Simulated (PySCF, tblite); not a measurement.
# C₄H₆O: changes of charge, electronic excitations, EPR parameters, part 4 of 4

tblite 0.8.0 and PySCF 2.14.0. Atoms count from 0.

## (25) Single point (C₄H₆O+ (doublet), C[C](C)C#[O+]): LDA/6-31+G* in N,N-dimethylformamide

Geometry: PBE0-D3(BJ)/def2-SVP.

What the job is given:

```
{"job": {"kind": "sp", "xc": "LDA", "basis": "6-31+G*", "grid": 2, "solvent": "N,N-dimethylformamide"}, "charge": 1, "multiplicity": 2}
C      1.371130    -0.061250     0.104716
C     -0.078641     0.251916     0.061971
C     -1.114587    -0.718114    -0.370492
C     -0.486332     1.511904     0.455834
O     -0.819589     2.545498     0.777191
H      2.012519     0.812745     0.274818
H      1.547173    -0.793333     0.916894
H      1.659870    -0.561978    -0.835017
H     -2.144389    -0.368657    -0.225518
H     -0.959390    -0.941964    -1.443245
H     -0.963558    -1.668721     0.170619
```

What it wrote:

```text
final grid: 88272 points
cycle   1  E = -229.0103287035  dE =  1.288e-03  |g| = 7.096e-02  |ddm| = 4.466e-01
cycle   2  E = -228.9896833613  dE =  2.065e-02  |g| = 2.393e-01  |ddm| = 2.278e-01
cycle   3  E = -229.0124387024  dE = -2.276e-02  |g| = 7.694e-03  |ddm| = 1.567e-01
cycle   4  E = -229.0124695903  dE = -3.089e-05  |g| = 2.367e-03  |ddm| = 1.441e-02
cycle   5  E = -229.0124716870  dE = -2.097e-06  |g| = 8.174e-04  |ddm| = 2.719e-03
cycle   6  E = -229.0124720377  dE = -3.507e-07  |g| = 1.378e-04  |ddm| = 1.216e-03
cycle   7  E = -229.0124720472  dE = -9.449e-09  |g| = 5.795e-05  |ddm| = 2.656e-04
converged SCF energy = -229.0124720472
```

Wall time 5.6 s (1 thread of Intel Xeon Platinum 8259CL at 2.50GHz, shared host).

## (26) Changes of charge: LDA/6-31+G*

This step combines the energies above: geometries from PBE0-D3(BJ)/def2-SVP, zero-point and thermal terms from PBE0-D3(BJ)/def2-SVP.

What the job is given:

```
{"job": {"kind": "rx", "dirs": [1], "geom": {"xc": "PBE0", "basis": "def2-SVP", "d3": "d3bj", "grid": 1}, "hess": 1, "level": {"xc": "LDA", "basis": "6-31+G*", "solvents": ["N,N-dimethylformamide"]}}, "charge": 0, "multiplicity": 1}
C      1.359938    -0.008914     0.170070
C     -0.110160     0.296327     0.057316
C     -1.060778    -0.796794    -0.352839
C     -0.559000     1.509195     0.316276
O     -0.953546     2.582466     0.547819
H      1.947366     0.868445     0.474588
H      1.536808    -0.805353     0.912967
H      1.760030    -0.362306    -0.795592
H     -2.101687    -0.449037    -0.407958
H     -0.788027    -1.198486    -1.343632
H     -1.024058    -1.634182     0.364834
```

Output (the driver's rows laid out field by field):

```text
ionisation and electron attachment, LDA/6-31+G* // PBE0-D3(BJ)/def2-SVP

row 1
  change                  oxidation
  charge                  1
  multiplicity            2
  vertical_ev             8.4965
  vertical_s2             0.751
  formula                 C4H6O
  smiles                  C[C](C)C#[O+]
  kept                    yes
  pieces                  1
  point_group             C1
  adiabatic_electronic_ev 8.3809
  adiabatic_ev            8.3391
  free_energy_ev          8.2891
  s2                      0.751
  bonds_moved             1 3 1.319 1.382; 3 4 1.167 1.133; 1 2 1.506 1.484; 0 1 1.506 1.484
  spin_on                 1 C 0.486; 4 O 0.216; 3 C 0.126
  charge_moved            1 C 0.256; 4 O 0.24; 3 C 0.136; 6 H 0.08
  vertical_back_ev        8.1186
  relaxation_parent_ev    0.2623
  relaxation_ion_ev       0.1157
  reorganisation_ev       0.378
  solution                solvent N,N-dimethylformamide, absolute_potential_v 5.8583, solvation_parent_kj -11.69, solvation_ion_kj -246.23
```

Wall time 60 s (1 thread of Intel Xeon Platinum 8259CL at 2.50GHz, shared host).

Energy taken up on oxidation, or given off on reduction (eV; adiabatic with zero-point energy):

| change | product | vertical | adiabatic | free energy | reorganisation | ⟨S²⟩ |
| --- | --- | --- | --- | --- | --- | --- |
| oxidation (multiplicity 2) | C[C](C)C#[O+] | 8.50 | 8.34 | 8.29 | 0.38 | 0.75 |

On oxidation to multiplicity 2 charge changes most on C1 (+0.26 e), O4 (+0.24 e), C3 (+0.14 e); the spin sits on C1 (0.49), O4 (0.22), C3 (0.13); the bond C1–C3 goes from 1.319 to 1.382 Å; the absolute potential is 5.86 V in N,N-dimethylformamide.

## (27) Single point (C₄H₆O): M06/ma-def2-TZVP

Geometry: PBE0-D3(BJ)/def2-SVP.

Settings changed since step 26:

```diff
@@ -1,2 +1,2 @@
-{"job": {"kind": "rx", "dirs": [1], "geom": {"xc": "PBE0", "basis": "def2-SVP", "d3": "d3bj", "grid": 1}, "hess": 1, "level": {"xc": "LDA", "basis": "6-31+G*", "solvents": ["N,N-dimethylformamide"]}}, "charge": 0, "multiplicity": 1}
+{"job": {"kind": "sp", "xc": "M06", "basis": "ma-def2-TZVP", "grid": 3}, "charge": 0, "multiplicity": 1}
 C      1.359938    -0.008914     0.170070
```

What it wrote:

```text
coarse grid: 40736 points
cycle   1  E = -231.0631791484  dE =  6.441e-01  |g| = 7.113e-01  |ddm| = 3.619e+00
cycle   2  E = -230.8111855206  dE =  2.520e-01  |g| = 1.390e+00  |ddm| = 1.717e+00
cycle   3  E = -231.1519902073  dE = -3.408e-01  |g| = 2.109e-01  |ddm| = 1.017e+00
cycle   4  E = -231.1613354556  dE = -9.345e-03  |g| = 7.700e-02  |ddm| = 2.477e-01
cycle   5  E = -231.1626110495  dE = -1.276e-03  |g| = 2.243e-02  |ddm| = 1.662e-01
cycle   6  E = -231.1627323587  dE = -1.213e-04  |g| = 3.794e-03  |ddm| = 4.002e-02
cycle   7  E = -231.1627357942  dE = -3.435e-06  |g| = 8.922e-04  |ddm| = 8.144e-03
final grid: 129408 points
cycle   8  E = -231.1626067179  dE = -4.236e-06  |g| = 1.061e-03  |ddm| = 7.365e-02
cycle   9  E = -231.1626066066  dE =  1.113e-07  |g| = 1.252e-03  |ddm| = 6.880e-03
cycle  10  E = -231.1626069383  dE = -3.317e-07  |g| = 3.225e-04  |ddm| = 1.434e-03
cycle  11  E = -231.1626069571  dE = -1.882e-08  |g| = 1.600e-04  |ddm| = 4.104e-04
cycle  12  E = -231.1626069614  dE = -4.357e-09  |g| = 4.735e-05  |ddm| = 3.090e-04
converged SCF energy = -231.1626069614
```

Wall time 34 s (1 thread of Intel Xeon Platinum 8259CL at 2.50GHz, shared host); peak memory 0.67 GiB.

## (28) Single point (C₄H₆O+ (doublet)): M06/ma-def2-TZVP

Geometry: PBE0-D3(BJ)/def2-SVP, that of another charge or spin state.

Settings changed since step 27:

```diff
@@ -1,2 +1,2 @@
-{"job": {"kind": "sp", "xc": "M06", "basis": "ma-def2-TZVP", "grid": 3}, "charge": 0, "multiplicity": 1}
+{"job": {"kind": "sp", "xc": "M06", "basis": "ma-def2-TZVP", "grid": 3}, "charge": 1, "multiplicity": 2}
 C      1.359938    -0.008914     0.170070
```

What it wrote:

```text
final grid: 129408 points
cycle   1  E = -230.8075140464  dE = -1.727e-04  |g| = 2.918e-01  |ddm| = 9.237e-01
cycle   2  E = -230.7810039022  dE =  2.651e-02  |g| = 3.725e-01  |ddm| = 7.829e-01
cycle   3  E = -230.8444201626  dE = -6.342e-02  |g| = 1.380e-01  |ddm| = 3.209e-01
cycle   4  E = -230.8511590378  dE = -6.739e-03  |g| = 1.590e-02  |ddm| = 7.963e-02
cycle   5  E = -230.8512597310  dE = -1.007e-04  |g| = 6.963e-03  |ddm| = 2.219e-02
cycle   6  E = -230.8512895819  dE = -2.985e-05  |g| = 2.045e-03  |ddm| = 1.065e-02
cycle   7  E = -230.8512931886  dE = -3.607e-06  |g| = 1.125e-03  |ddm| = 4.107e-03
cycle   8  E = -230.8512944215  dE = -1.233e-06  |g| = 3.155e-04  |ddm| = 2.099e-03
cycle   9  E = -230.8512945609  dE = -1.394e-07  |g| = 1.208e-04  |ddm| = 8.983e-04
cycle  10  E = -230.8512945866  dE = -2.568e-08  |g| = 4.995e-05  |ddm| = 3.414e-04
cycle  11  E = -230.8512945930  dE = -6.404e-09  |g| = 1.699e-05  |ddm| = 2.101e-04
converged SCF energy = -230.8512945930
```

Wall time 79 s (1 thread of Intel Xeon Platinum 8259CL at 2.50GHz, shared host); peak memory 0.72 GiB.

## (29) Single point (C4H6O): M06/ma-def2-TZVP

Geometry: PBE0-D3(BJ)/def2-SVP, that of another charge or spin state.

What the job is given:

```
{"job": {"kind": "sp", "xc": "M06", "basis": "ma-def2-TZVP", "grid": 3}, "charge": 0, "multiplicity": 1}
C      1.371130    -0.061250     0.104716
C     -0.078641     0.251916     0.061971
C     -1.114587    -0.718114    -0.370492
C     -0.486332     1.511904     0.455834
O     -0.819589     2.545498     0.777191
H      2.012519     0.812745     0.274818
H      1.547173    -0.793333     0.916894
H      1.659870    -0.561978    -0.835017
H     -2.144389    -0.368657    -0.225518
H     -0.959390    -0.941964    -1.443245
H     -0.963558    -1.668721     0.170619
```

What it wrote:

```text
coarse grid: 40736 points
cycle   1  E = -231.0547830454  dE =  6.877e-01  |g| = 7.142e-01  |ddm| = 3.187e+00
cycle   2  E = -230.8446868783  dE =  2.101e-01  |g| = 1.314e+00  |ddm| = 1.652e+00
cycle   3  E = -231.1461055445  dE = -3.014e-01  |g| = 1.883e-01  |ddm| = 9.054e-01
cycle   4  E = -231.1532903901  dE = -7.185e-03  |g| = 7.466e-02  |ddm| = 2.258e-01
cycle   5  E = -231.1544747232  dE = -1.184e-03  |g| = 2.361e-02  |ddm| = 1.293e-01
cycle   6  E = -231.1546094108  dE = -1.347e-04  |g| = 3.567e-03  |ddm| = 3.519e-02
cycle   7  E = -231.1546124028  dE = -2.992e-06  |g| = 1.004e-03  |ddm| = 7.216e-03
final grid: 129408 points
cycle   8  E = -231.1544627199  dE = -3.926e-06  |g| = 1.351e-03  |ddm| = 4.863e-02
cycle   9  E = -231.1544623526  dE =  3.673e-07  |g| = 1.835e-03  |ddm| = 4.486e-03
cycle  10  E = -231.1544630806  dE = -7.280e-07  |g| = 5.082e-04  |ddm| = 1.624e-03
cycle  11  E = -231.1544631312  dE = -5.057e-08  |g| = 1.241e-04  |ddm| = 5.498e-04
cycle  12  E = -231.1544631335  dE = -2.325e-09  |g| = 4.983e-05  |ddm| = 2.171e-04
converged SCF energy = -231.1544631335
```

It took 38 s on 1 thread of Intel Xeon Platinum 8259CL at 2.50GHz, shared host; peak memory 0.68 GiB.

## (30) Single point (C₄H₆O+ (doublet), C[C](C)C#[O+]): M06/ma-def2-TZVP

Geometry: PBE0-D3(BJ)/def2-SVP.

Settings changed since step 29:

```diff
@@ -1,2 +1,2 @@
-{"job": {"kind": "sp", "xc": "M06", "basis": "ma-def2-TZVP", "grid": 3}, "charge": 0, "multiplicity": 1}
+{"job": {"kind": "sp", "xc": "M06", "basis": "ma-def2-TZVP", "grid": 3}, "charge": 1, "multiplicity": 2}
 C      1.371130    -0.061250     0.104716
```

What it wrote:

```text
final grid: 129408 points
cycle   1  E = -230.8112544398  dE =  4.059e-03  |g| = 3.048e-01  |ddm| = 7.612e-01
cycle   2  E = -230.7648407182  dE =  4.641e-02  |g| = 4.395e-01  |ddm| = 7.325e-01
cycle   3  E = -230.8520501508  dE = -8.721e-02  |g| = 1.330e-01  |ddm| = 3.369e-01
cycle   4  E = -230.8581119509  dE = -6.062e-03  |g| = 1.720e-02  |ddm| = 8.075e-02
cycle   5  E = -230.8582217991  dE = -1.098e-04  |g| = 7.160e-03  |ddm| = 2.040e-02
cycle   6  E = -230.8582530076  dE = -3.121e-05  |g| = 2.017e-03  |ddm| = 1.020e-02
cycle   7  E = -230.8582562290  dE = -3.221e-06  |g| = 9.700e-04  |ddm| = 3.795e-03
cycle   8  E = -230.8582571059  dE = -8.770e-07  |g| = 2.580e-04  |ddm| = 1.739e-03
cycle   9  E = -230.8582571836  dE = -7.770e-08  |g| = 8.617e-05  |ddm| = 6.236e-04
cycle  10  E = -230.8582571947  dE = -1.111e-08  |g| = 3.641e-05  |ddm| = 2.050e-04
cycle  11  E = -230.8582571976  dE = -2.893e-09  |g| = 1.563e-05  |ddm| = 1.201e-04
converged SCF energy = -230.8582571976
```

Wall time 80 s (1 thread of Intel Xeon Platinum 8259CL at 2.50GHz, shared host); peak memory 0.69 GiB.

## (31) Changes of charge: M06/ma-def2-TZVP

This step combines the energies above: geometries from PBE0-D3(BJ)/def2-SVP, zero-point and thermal terms from PBE0-D3(BJ)/def2-SVP.

What the job is given:

```
{"job": {"kind": "rx", "dirs": [1], "geom": {"xc": "PBE0", "basis": "def2-SVP", "d3": "d3bj", "grid": 1}, "hess": 1, "level": {"xc": "M06", "basis": "ma-def2-TZVP", "grid": 3}}, "charge": 0, "multiplicity": 1}
C      1.359938    -0.008914     0.170070
C     -0.110160     0.296327     0.057316
C     -1.060778    -0.796794    -0.352839
C     -0.559000     1.509195     0.316276
O     -0.953546     2.582466     0.547819
H      1.947366     0.868445     0.474588
H      1.536808    -0.805353     0.912967
H      1.760030    -0.362306    -0.795592
H     -2.101687    -0.449037    -0.407958
H     -0.788027    -1.198486    -1.343632
H     -1.024058    -1.634182     0.364834
```

Output (the driver's rows laid out field by field):

```text
ionisation and electron attachment, M06/ma-def2-TZVP // PBE0-D3(BJ)/def2-SVP

row 1
  change                  oxidation
  charge                  1
  multiplicity            2
  vertical_ev             8.4712
  vertical_s2             0.756
  formula                 C4H6O
  smiles                  C[C](C)C#[O+]
  kept                    yes
  pieces                  1
  point_group             C1
  adiabatic_electronic_ev 8.2818
  adiabatic_ev            8.24
  free_energy_ev          8.19
  s2                      0.755
  bonds_moved             1 3 1.319 1.382; 3 4 1.167 1.133; 1 2 1.506 1.484; 0 1 1.506 1.484
  spin_on                 1 C 0.585; 4 O 0.208; 3 C 0.108
  charge_moved            1 C 0.294; 4 O 0.245; 3 C 0.139
  vertical_back_ev        8.0602
  relaxation_parent_ev    0.2216
  relaxation_ion_ev       0.1895
  reorganisation_ev       0.4111
```

Run time: 3.9 min. Hardware: 1 thread of Intel Xeon Platinum 8259CL at 2.50GHz, shared host; peak memory 0.69 GiB.

Energy taken up on oxidation, or given off on reduction (eV; adiabatic with zero-point energy):

| change | product | vertical | adiabatic | free energy | reorganisation | ⟨S²⟩ |
| --- | --- | --- | --- | --- | --- | --- |
| oxidation (multiplicity 2) | C[C](C)C#[O+] | 8.47 | 8.24 | 8.19 | 0.41 | 0.76 |

On oxidation to multiplicity 2 charge changes most on C1 (+0.29 e), O4 (+0.24 e), C3 (+0.14 e); the spin sits on C1 (0.58), O4 (0.21), C3 (0.11); the bond C1–C3 goes from 1.319 to 1.382 Å.

## (32) Results

This closing draws on all 4 parts.

| quantity | value |
| --- | --- |
| strongest single infrared mode (GFN2-xTB) | 2276 cm⁻¹, 997 km/mol |
| zero-point energy (GFN2-xTB) | 55.2 kcal/mol |
| point group | C2v |
| rotational constants (main isotopes) | 8.31, 3.87, 2.73 GHz |
| ionisation energy (wB97X-D3(BJ)/ma-def2-TZVP) | vertical 8.54 eV, adiabatic 8.31 eV |
| lowest singlet (CAM-B3LYP/def2-SVPD) | 3.39 eV (366 nm), f = 0.000 |
| brightest single state of those computed | state 5, 7.43 eV, f = 0.205 |
| ionisation energy (LDA/6-31+G*) | vertical 8.50 eV, adiabatic 8.34 eV |
| ionisation energy (M06/ma-def2-TZVP) | vertical 8.47 eV, adiabatic 8.24 eV |

What this shows: No mode is imaginary among the 27: a minimum at this level. The strongest single mode, at 2276 cm⁻¹, moves mainly C3. Unscaled tight-binding wavenumbers are off by several per cent, some by more. Its intensities can rank the bands wrongly. The optimisation took 3 steps and gained 0.044 eV; among the close pairs (by a distance rule), C1–C3 changed most, from 1.295 to 1.319 Å (PBE0/def2-SVP). At wB97X-D3(BJ)/ma-def2-TZVP, relaxation with the zero-point term after oxidation moves the energy taken up from 8.54 eV (vertical) to 8.31 eV (adiabatic, with zero-point energy). The first singlet state (HOMO→LUMO 0.96) lies at 3.39 eV and is dark; of the 6 states computed, the strongest absorption comes from state 5 at 7.43 eV.
